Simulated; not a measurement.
in.yaml

```yaml
crystal:
  periodic: [false, false, false]
  atoms:
    - {symbol: Si, position_ang: [0.000000, 0.000000, 1.334378]}
    - {symbol: B, position_ang: [0.000000, 0.000000, -4.184622]}
    - {symbol: H, position_ang: [0.000000, 0.000000, 2.850243]}
basis:
  gaussian: {orbitals: def2-SVPD}
magnetization: {spin_polarized: false}
correlation: {method: ccsdt_q_b, electrons: outside_noble_gas, diis_vectors: 4}
```

```sh
$ dft run in.yaml --threads 1 --pin off --events-out ev --progress --plain --max-ram 2393MiB
```

Log:

```
795 factors; integrals over basis functions are off by at most 2.0e-7 eV
mean field evaluation 1: about -8532.3059 eV, gradient 1.2e1 eV
mean field evaluation 2: about -8532.3060 eV, gradient 1.2e1 eV
mean field evaluation 4: about -8530.0472 eV, gradient 2.1e1 eV
mean field evaluation 8: about -8535.7732 eV, gradient 1.3e0 eV
mean field evaluation 16: about -8535.7928 eV, gradient 2.4e-6 eV
mean field evaluation 32: about -8535.8186 eV, gradient 7.4e-2 eV
mean field evaluation 64: about -8535.2420 eV, gradient 7.9e0 eV
mean field evaluation 96: about -8535.6769 eV, gradient 1.7e0 eV
mean field evaluation 128: about -8535.7928 eV, gradient 6.1e-5 eV
mean field evaluation 160: about -8535.8193 eV, gradient 2.0e-1 eV
...
cycle  59  -8.35035487 eV  change   -1.5e-7 eV  update   5.7e-6
cycle  60  -8.35035489 eV  change   -1.5e-8 eV  update   5.6e-6
cycle  61  -8.35035515 eV  change   -2.6e-7 eV  update   1.8e-6
cycle  62  -8.35035600 eV  change   -8.5e-7 eV  update   1.5e-6
cycle  63  -8.35035711 eV  change   -1.1e-6 eV  update   1.2e-6
cycle  64  -8.35035767 eV  change   -5.7e-7 eV  update   1.6e-7
cycle  65  -8.35035813 eV  change   -4.6e-7 eV  update   5.7e-7
cycle  66  -8.35035835 eV  change   -2.1e-7 eV  update   6.9e-7
cycle  67  -8.35035839 eV  change   -4.0e-8 eV  update   5.9e-7
cycle  68  -8.35035837 eV  change    1.8e-8 eV  update   2.1e-7
perturbative correction -0.01761204 eV, -0.0006472306 hartree
WARN: these amplitudes may be one of several solutions (largest doubles amplitude 1.00, level shift 8.32 eV)
Total energy: -8544.18788610 eV, -313.9931133555 hartree
```

Ran on 1 thread of Arm Neoverse V1, shared host: 35 s wall, 0.28 GiB peak host memory.
